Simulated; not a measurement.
fcc Pt, treated with HSE06 (PAW).

Run with plane-wave cutoff 520 eV, 14×14×14 k mesh, Fermi–Dirac smearing of the program's default width, scalar-relativistic PAW data made under PBE.

Computed at the level's own relaxed cell.

Hill averages of the elastic tensor: K = 276.9 GPa, G = 39.3 GPa. Volume 15.125 Å³/atom, mean atomic mass 195.084 u.

Q: Work out the density, the sound velocities of a polycrystal and the elastic Debye temperature at this level.

A: ρ = 1.66054 × 195.084/15.125 = 21.418 g/cm³. v_l = √[(K + 4G/3)/ρ] = 3.921 km/s and v_t = √(G/ρ) = 1.355 km/s. The mean follows from 3/v_m³ = 1/v_l³ + 2/v_t³: v_m = 1.541 km/s. Θ_D = (ħ/k_B) v_m (6π²/V)^(1/3) = 76.38 K Å s/km × 1.541 × 1.5761 Å⁻¹ = 186 K, counting all atoms of the cell.

Note: the shear modulus here is well below that of real platinum, and so are v_t and Θ_D. Shear constants of metals, above all under hybrids, depend strongly on k mesh and smearing. Only one setting of each was run, so the gap can't be put down to HSE06 itself.
